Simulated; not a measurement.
A nudged elastic band was laid between two geometries of C₂H₇Al (10 atoms, charge 0, multiplicity 1).

All numbers below come from RKS BLYP-D4/def2-SVPD.

| Property | Result |
| --- | --- |
| movable images | 9 |
| climbing image | yes |
| spring | 5.0 eV/Å² |
| optimiser | quadratic models (default) |
| start path | through a guess of the saddle point |
| force threshold | 0.05 eV/Å |
| iteration limit | 60 |
| end points | relaxed |

Initial state:

```xyz
10
Properties=species:S:1:pos:R:3
Al 0.504 0.050 -0.163
C 0.926 -0.022 1.765
H 0.036 -0.139 2.416
H 1.621 -0.857 1.998
H 1.453 0.901 2.091
H 1.709 0.165 -1.209
C -1.365 -0.011 -0.793
H -1.847 -0.972 -0.509
H -1.976 0.781 -0.307
H -1.478 0.103 -1.888
```

Final state:

```xyz
10
Properties=species:S:1:pos:R:3
Al 0.335 0.779 -1.691
C 1.182 -0.193 1.608
H 0.178 -0.649 1.660
H 1.749 -0.432 2.524
H 1.084 0.904 1.517
H 1.727 -0.591 0.732
C -1.397 0.144 -0.863
H -1.352 -0.924 -0.553
H -1.676 0.727 0.043
H -2.247 0.234 -1.577
```

(1) Which bonds break or form, and what moves?

(2) Give the energies along the band, and the barrier.

(3) What is the geometry of the highest image?

## Answers

(1) Bonds broken: Al1–C2, Al1–H6. Bonds formed: C2–H6. C2H7Al becomes CH3Al + CH4.

(2) It converged. The highest image is number 6 of 0 to 10, 2.82 eV above the first end and 1.99 eV above the last; the last end lies 0.82 eV above the first. Neighbouring images differ by up to 1.4 eV, so the band resolves the path poorly. A vibrational analysis at the climbing image gives one clearly imaginary mode, 1067i cm⁻¹: a first-order saddle point. The orbitals stay closed-shell, which can raise the energy where a bond breaks towards radicals; this wasn't checked here.

```tsv
image	path coordinate (Å)	energy (eV)	Al1–C2 (Å)	Al1–H6 (Å)	C2–H6 (Å)
0	0.00	0.00	1.97	1.60	3.08
1	0.62	0.00	1.97	1.60	3.09
2	1.23	0.00	1.98	1.60	3.10
3	1.85	0.03	1.97	1.60	3.10
4	2.47	0.32	1.94	1.59	2.85
5	3.08	1.43	2.00	1.55	2.33
6	3.70	2.82	2.35	1.59	1.82
7	4.35	1.39	2.64	1.91	1.21
8	5.00	0.84	3.25	2.49	1.11
9	5.65	0.82	3.57	3.00	1.11
10	6.29	0.82	3.54	3.11	1.11
```

(3) 
```xyz
10
Properties=species:S:1:pos:R:3
Al 0.655 -0.080 -0.882
C 0.891 -0.064 1.454
H 0.144 -0.834 1.733
H 1.828 -0.222 2.015
H 0.507 0.959 1.649
H 1.971 -0.248 -0.003
C -1.314 0.106 -0.691
H -1.701 -0.819 -0.215
H -1.554 0.949 -0.011
H -1.843 0.253 -1.649
```

Run time: 3 min on 4 threads of Arm Neoverse V2, on a shared host, peak memory 0.15 GiB.
